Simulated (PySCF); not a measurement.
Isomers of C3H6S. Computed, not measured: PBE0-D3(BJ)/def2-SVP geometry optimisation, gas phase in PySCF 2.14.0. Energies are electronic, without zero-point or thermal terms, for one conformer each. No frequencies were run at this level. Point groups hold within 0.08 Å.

Question: Rank from lowest to highest electronic energy at this level (kcal/mol).
A. `[SH:1][CH:2]1[CH2:3][CH2:4]1` with H–S1–C2–C3 -36°
B. `C[C@H]1CS1`
C. `[CH2:1]=[CH:2][S:3][CH3:4]` with C1–C2–S3–C4 -179°
D. thietane (`C1CSC1`)
E. `CC(C)=S` (thioacetone)

Answer: E (0.0), B (1.2), D (5.7), C (11.6), A (12.8).

As drawn, the lowest has a C=S bond, which the highest lacks; the highest has a three-membered ring and an S–H bond, which the lowest lacks. Neighbours under 2.5 kcal/mol apart (CC(C)=S and C[C@H]1CS1; C=CSC and SC1CC1) can change places with a better method, another conformer or zero-point energy.

| SMILES | E (Eh) | E rel (kcal/mol) | dipole (D) | point group | A, B, C (MHz) |
| --- | --- | --- | --- | --- | --- |
| CC(C)=S | -515.61759 | 0.0 | 2.79 | near C2v | 8763, 4941, 3289 |
| C[C@H]1CS1 | -515.61575 | 1.2 | 1.99 | C1 | 11720, 4866, 3952 |
| C1CSC1 | -515.60845 | 5.7 | 1.86 | Cs | 10177, 6675, 4458 |
| C=CSC | -515.59912 | 11.6 | 1.63 | Cs | 18583, 3468, 2979 |
| SC1CC1 | -515.59715 | 12.8 | 1.54 | Cs | 16041, 3741, 3512 |

Question: How do the relative energies change in single points at PBE0/pcSseg-1 (no added dispersion term) on the same geometries?

Answer: 
```json
{"SMILES": "CC(C)=S", "PBE0-D3(BJ)/def2-SVP (kcal/mol)": "0.0", "PBE0/pcSseg-1 (kcal/mol)": "0.0", "shift": "0.0"}
{"SMILES": "C[C@H]1CS1", "PBE0-D3(BJ)/def2-SVP (kcal/mol)": "1.2", "PBE0/pcSseg-1 (kcal/mol)": "1.4", "shift": "+0.2"}
{"SMILES": "C1CSC1", "PBE0-D3(BJ)/def2-SVP (kcal/mol)": "5.7", "PBE0/pcSseg-1 (kcal/mol)": "6.4", "shift": "+0.7"}
{"SMILES": "C=CSC", "PBE0-D3(BJ)/def2-SVP (kcal/mol)": "11.6", "PBE0/pcSseg-1 (kcal/mol)": "10.8", "shift": "-0.8"}
{"SMILES": "SC1CC1", "PBE0-D3(BJ)/def2-SVP (kcal/mol)": "12.8", "PBE0/pcSseg-1 (kcal/mol)": "13.9", "shift": "+1.1"}
```

Each column counts from its own lowest isomer. The order is unchanged; the largest shift is 1.1 kcal/mol.

Wall time of the runs with 10 atoms in the input: PBE0/pcSseg-1 NMR shielding (5 runs), 4.8 to 9.5 s each; PBE0-D3(BJ)/def2-SVP geometry optimisation (5 runs), 9.2 to 28 s each. They ran on one thread of Arm Neoverse N1 or Arm Neoverse V2 (where recorded). Each time covers all that its run computed. Some hosts were shared with other jobs, which can slow a run.
